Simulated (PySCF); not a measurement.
C3H4, charge -1, doublet, at the geometry of the source list (a state made from the parent by changing its charge; the spin is typed, not shown lowest) (in this run its highest filled SCF level lies above zero, so its values depend strongly on the basis, on diffuse functions most of all). Base run: R2SCAN/def2-SVP run with PySCF.

The PySCF input:
```python
from pyscf import gto, scf, dft

mol = gto.Mole()
mol.atom = '''
    C    -0.939000   -0.092000   -0.124900
    C     0.487000    0.047700    0.064800
    C     1.667400    0.163400    0.221800
    H    -1.148200   -0.967600   -0.739100
    H    -1.336300    0.792900   -0.621700
    H    -1.432600   -0.209000    0.839600
    H     2.701700    0.264700    0.359400
'''
mol.basis = 'def2-svp'
mol.charge = -1
mol.spin = 1
mol.verbose = 4
mol.build()

mf = dft.UKS(mol)
mf.xc = 'r2scan'
mf.kernel()
```

Variants of this job, named by their change:

```json
[
 {"change": "base", "ΔE vs base (mEh)": "0.000", "SCF cycles": "24", "<S^2>": "0.753", "outcome": "converged"},
 {"change": "diis = off; damp = 0.3 (with mf.diis_start_cycle = 200; with mf.max_cycle = 150)", "ΔE vs base (mEh)": "-", "SCF cycles": "150", "<S^2>": "-", "outcome": "not converged"},
 {"change": "conv_tol_grad = 1e-3", "ΔE vs base (mEh)": "0.000", "SCF cycles": "24", "<S^2>": "0.753", "outcome": "converged"},
 {"change": "diis_space = 12", "ΔE vs base (mEh)": "0.000", "SCF cycles": "25", "<S^2>": "0.753", "outcome": "converged"},
 {"change": "init_guess = 1e", "ΔE vs base (mEh)": "-1.359", "SCF cycles": "32", "<S^2>": "0.754", "outcome": "another SCF solution"},
 {"change": "level_shift = 0.3 (with mf.max_cycle = 100)", "ΔE vs base (mEh)": "-", "SCF cycles": "100", "<S^2>": "-", "outcome": "not converged"},
 {"change": "init_guess = sap", "ΔE vs base (mEh)": "0.003", "SCF cycles": "23", "<S^2>": "0.753", "outcome": "converged"},
 {"change": "conv_tol = 1e-4", "ΔE vs base (mEh)": "0.002", "SCF cycles": "16", "<S^2>": "0.753", "outcome": "converged"},
 {"change": "DIIS = EDIIS", "ΔE vs base (mEh)": "-", "SCF cycles": "50", "<S^2>": "-", "outcome": "not converged"},
 {"change": "conv_tol = 1e-11", "ΔE vs base (mEh)": "0.000", "SCF cycles": "28", "<S^2>": "0.753", "outcome": "converged"},
 {"change": "conv_tol = 1e-7", "ΔE vs base (mEh)": "0.001", "SCF cycles": "21", "<S^2>": "0.753", "outcome": "converged"},
 {"change": "level_shift = 0.5 (with mf.max_cycle = 100)", "ΔE vs base (mEh)": "-", "SCF cycles": "100", "<S^2>": "-", "outcome": "not converged"},
 {"change": "conv_tol_grad = 1e-7", "ΔE vs base (mEh)": "0.000", "SCF cycles": "30", "<S^2>": "0.753", "outcome": "converged"}
]
```

A guess, shift, damping, solver or small numerical setting can't move a converged solution much, so rows marked as another SCF solution ended in a different state.

Open shells are given as the SCF converged; they aren't shown to be the lowest states, and a large step between rows can be another state.
